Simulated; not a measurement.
Breaking the C1–S2 bond in CS (multiplicity 1 held). Energies count from the point at 1.532 Å.


Signs of static correlation in cc-pV(T+d)Z, with CASSCF(10,8), from runs.

```csv
R (Å),T1 of restricted CCSD,⟨S²⟩ of UHF,largest double amplitude of restricted CCSD,weight of the CASSCF reference in MRCISD,CASSCF natural occupations
1.226,0.011,0.000,0.069,0.927,2.00 1.99 1.98 1.96 1.96 0.05 0.05 0.02
1.379,0.016,0.000,0.081,0.924,2.00 1.99 1.98 1.95 1.95 0.06 0.06 0.02
1.532,0.024,0.000,0.092,0.921,2.00 1.98 1.97 1.94 1.94 0.07 0.07 0.03
1.685,0.036,0.243,0.103,0.919,2.00 1.97 1.96 1.93 1.93 0.09 0.09 0.04
1.838,___,___,0.113,0.917,2.00 1.97 1.94 1.90 1.90 0.11 0.11 0.06
2.068,0.092,1.087,0.126,0.914,2.00 1.96 1.91 1.86 1.86 0.16 0.16 0.09
2.298,0.168,1.452,0.140,0.912,2.00 1.96 1.86 1.79 1.79 0.23 0.23 0.15
2.681,0.142,2.000,0.200,0.910,2.00 1.96 1.72 1.62 1.62 0.39 0.39 0.29
3.064,0.066,2.018,0.217,0.910,2.00 1.96 1.54 1.46 1.46 0.56 0.56 0.47
3.524,0.019,2.021,0.237,0.912,2.00 1.99 1.95 1.06 1.06 0.94 0.94 0.06
4.136,0.010,2.021,0.263,0.912,2.00 2.00 1.95 1.02 1.02 0.98 0.98 0.05
4.902,0.010,2.021,0.276,0.912,2.00 2.00 1.95 1.00 1.00 1.00 1.00 0.05
6.128,0.010,2.021,0.281,0.912,2.00 2.00 1.95 1.00 1.00 1.00 1.00 0.05
```

What belongs in the gaps?


- 1.838, T1 of restricted CCSD: 0.052
- 1.838, ⟨S²⟩ of UHF: 0.697

Doubts at one or more of the structures used: a restricted determinant that unrestricted orbitals would lower (R-CCSD(T)/cc-pV(T+d)Z); T1 above 0.05 (R-CCSD(T)/cc-pV(T+d)Z, U-CCSD(T)/cc-pV(T+d)Z); a spin-contaminated determinant (U-CCSD(T)/cc-pV(T+d)Z); the program's own flag: large difference (U-CCSD(T)/cc-pV(T+d)Z).
